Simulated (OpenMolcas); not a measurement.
# doublet AlH+: levels of theory compared

Aim: a comparison of 3 runs (UPBE0/6-311G, ROMP2/6-311G, ROCCSD(T)/6-311G) of doublet AlH+. 

Program for the calculation: OpenMolcas 26.06.

### 1 The system as given

AlH+: 2 atoms, total charge +1, spin state doublet. SMILES of the parent species: `[AlH]`. Geometry: relaxed at PBE0-D4/def2-TZVP. That shape belongs to the parent species and isn't relaxed for this state.

Bond lengths: Al1–H2 1.665 Å.

### 2 A single-point energy at UPBE0/6-311G (run 1)

Contents of job.inp:

```
* AlH Kohn-Sham DFT
&GATEWAY
BasLib=$CurrDir
Coord
2
angstrom
Al       0.000000       0.000000      -0.025640
H        0.000000       0.000000       1.639110
Basis=6-311G
Group=NoSym
&SEWARD
GridInput
Grid=UltraFine
End of Grid
&SCF
UHF
Charge=1
Spin=2
KSDFT=PBE0
Thresholds=1e-10 1e-07 1e-07 1e-05
PrOrbitals=1 1
```

The basis set 6-311G is read from a file made from the Basis Set Exchange's data (not shown).

Started as:

```bash
export MOLCAS_MEM=1860
pymolcas job.inp > job.log
```

The log of the run:

```text
--- Start Module: gateway ---
[...]
--- Stop Module: gateway /rc=_RC_ALL_IS_WELL_ ---
--- Start Module: seward ---
[...]
      Basis functions           24
--- Stop Module: seward /rc=_RC_ALL_IS_WELL_ ---
--- Start Module: scf ---
[...]
       Convergence after  14 Iterations
[...]
::    Total KS-DFT energy                            -242.5534548734
[...]
      Total spin, S                                     0.5056387999
[...]
      Total electronic charge=   13.000000
      Total            charge=    1.000000
[...]
      Dipole Moment (debye):
      Origin of the operator (angstrom)=    0.0000    0.0000    0.0343
                   X= -2.0171E-15               Y= -1.2376E-15               Z= -2.9640E-01           Total=  2.9640E-01
      Center of Charge (angstrom)
[...]
--- Stop Module: scf /rc=_RC_ALL_IS_WELL_ ---
[...]
```

It took 3.6 s on 1 thread of Arm Neoverse V2, shared host; peak memory 0.37 GiB.

### 3 The energy at ROMP2/6-311G (run 2)

Contents of job.input:

```
&GATEWAY
  BasLib
  $CurrDir
  Coord
  2
  angstrom
  Al       0.000000       0.000000      -0.025640
  H        0.000000       0.000000       1.639110
  Basis
  6-311G
  Group
  NoSym

&SEWARD

&SCF
  UHF
  Charge
  1
  Spin
  2
  Thresholds
  1e-10 1e-07 1e-07 1e-05
  PrOrbitals
  1 1

&RASSCF
  FileOrb
  $Project.UnaOrb
  Spin
  2
  Nactel
  1 0 0
  Inactive
  6
  Ras2
  1
  OutOrbitals
  Canonical
  OrbListing
  Nothing

&CASPT2
  IPEA
  0.0
  Frozen
  5
```

The basis set 6-311G is read from a file made from the Basis Set Exchange's data (not shown).

Started as:

```bash
export MOLCAS_MEM=1860
pymolcas job.input > job.log
```

The log of the run:

```text
--- Start Module: gateway ---
[...]
--- Stop Module: gateway /rc=_RC_ALL_IS_WELL_ ---
[...]
      Basis functions           24
[...]
       Convergence after  15 Iterations
[...]
::    Total SCF energy                               -242.1814994502
[...]
      Total spin, S                                     0.5198223951
[...]
--- Start Module: rasscf ---
[...]
      Number of active orbitals                  1
[...]
      Spin quantum number                      0.5
[...]
      Active orbitals                            1
[...]
      Number of CSFs                             1
[...]
      Number of root(s) required                 1
[...]
      Convergence after 10 iterations
[...]
      printout of CI-coefficients larger than  0.05 for root  1
      energy=    -242.175815
      conf/sym  1     Coeff  Weight
             1  u   1.00000 1.00000
      Natural orbitals and occupation numbers for root  1
      sym 1:   1.000000
      ************************************************************************************************************************
      *                                                    Final results                                                     *
[...]
::    RASSCF root number  1 Total energy:   -242.17581535
[...]
      Total electronic charge=   13.000000
      Total            charge=    1.000000
[...]
      Dipole Moment (debye):
      Origin of the operator (angstrom)=    0.0000    0.0000    0.0343
                   X=  1.3376E-07               Y=  1.6554E-08               Z= -6.8315E-01           Total=  6.8315E-01
      Center of Charge (angstrom)
[...]
--- Stop Module: rasscf /rc=_RC_ALL_IS_WELL_ ---
--- Start Module: caspt2 ---
[...]
 ###    WARNING: User changed nr of frozen orbitals.                         ###
 ###############################################################################
[...]
      E2 (Variational):          -0.0237162128
      Total energy:            -242.1995315615
[...]
      Reference weight:           0.98144
[...]
::    CASPT2 Root  1     Total energy:   -242.19953156
[...]
--- Stop Module: caspt2 /rc=_RC_ALL_IS_WELL_ ---
[...]
```

Wall time 2.2 s (1 thread of Arm Neoverse V2, shared host); peak memory 0.37 GiB.

### 4 A single-point energy at ROCCSD(T)/6-311G (run 3)

Contents of job.inp:

```
>>> EXPORT MOLCAS_PRINT=2

&GATEWAY
  BasLib = $CurrDir
  Coord
  2
  angstrom
  Al       0.000000       0.000000      -0.025640
  H        0.000000       0.000000       1.639110
  Basis = 6-311G
  Group = NoSym

&SEWARD

&SCF
  UHF
  Charge = 1
  Spin = 2
  Thresholds = 1e-10 1e-07 1e-07 1e-05
  PrOrbitals = 1 1

&RASSCF
  FileOrb = $Project.UnaOrb
  Spin = 2
  Nactel = 1 0 0
  Inactive = 6
  Ras2 = 1
  OutOrbitals = Canonical
  OrbListing = Nothing

&MOTRA
  JobIph
  Frozen = 5

&CCSDT
  CCT
  Triples = 3
  Iterations = 80
  Accuracy = 1e-08
  Extrapolation = 5 4
```

The basis set 6-311G is read from a file made from the Basis Set Exchange's data (not shown).

Started as:

```bash
export MOLCAS_MEM=1860
pymolcas job.inp > job.log
```

The log of the run:

```text
--- Start Module: gateway ---
[...]
--- Stop Module: gateway /rc=_RC_ALL_IS_WELL_ ---
[...]
      Basis functions           24
[...]
       Convergence after  15 Iterations
[...]
::    Total SCF energy                               -242.1814994502
[...]
      Total spin, S                                     0.5198223951
[...]
      Number of active orbitals                  1
[...]
      Spin quantum number                      0.5
[...]
      Active orbitals                            1
[...]
      Number of CSFs                             1
[...]
      Number of root(s) required                 1
[...]
      Convergence after 10 iterations
[...]
      printout of CI-coefficients larger than  0.05 for root  1
      energy=    -242.175815
      conf/sym  1     Coeff  Weight
             1  u   1.00000 1.00000
      Natural orbitals and occupation numbers for root  1
      sym 1:   1.000000
      ************************************************************************************************************************
      *                                                    Final results                                                     *
[...]
::    RASSCF root number  1 Total energy:   -242.17581535
[...]
      Total electronic charge=   13.000000
      Total            charge=    1.000000
[...]
      Dipole Moment (debye):
      Origin of the operator (angstrom)=    0.0000    0.0000    0.0343
                   X=  1.3376E-07               Y=  1.6554E-08               Z= -6.8315E-01           Total=  6.8315E-01
      Center of Charge (angstrom)
[...]
--- Start Module: motra ---
[...]
      *** WARNING: Default frozen orbitals is overwritten by user input.
      *** Default values:   2
[...]
--- Stop Module: motra /rc=_RC_ALL_IS_WELL_ ---
--- Start Module: ccsdt ---
[...]
      Convergence after                    14  Iterations
      Total energy (diff) :    -242.21350526       0.00000001
[...]
 METHOD                       : CCSD+T(CCSD)+<T3(1)WT1>+<T3(1)UT2> = CCSD(T)
[...]
       CCSD     =      -242.2135052598312
[...]
--- Stop Module: ccsdt /rc=_RC_ALL_IS_WELL_ ---
[...]
```

Run time: 2.2 s. Hardware: 1 thread of Arm Neoverse V2, shared host; peak memory 0.37 GiB.

### 5 All runs side by side

```
run             level  integration grid  frozen core orbitals  energy (Eh)  wall time
  1      UPBE0/6-311G         UltraFine                     –  -242.553455      3.6 s
  2      ROMP2/6-311G                 –                     5  -242.199532      2.2 s
  3  ROCCSD(T)/6-311G                 –                     5  -242.214136      2.2 s
```

### 6 What came out

| quantity | value |
| --- | --- |
| run 3: total energy | -242.21414 Eh |
| run 3: (T) correction | -0.63 mEh |

All runs together took 8 s, the longest 3.6 s.
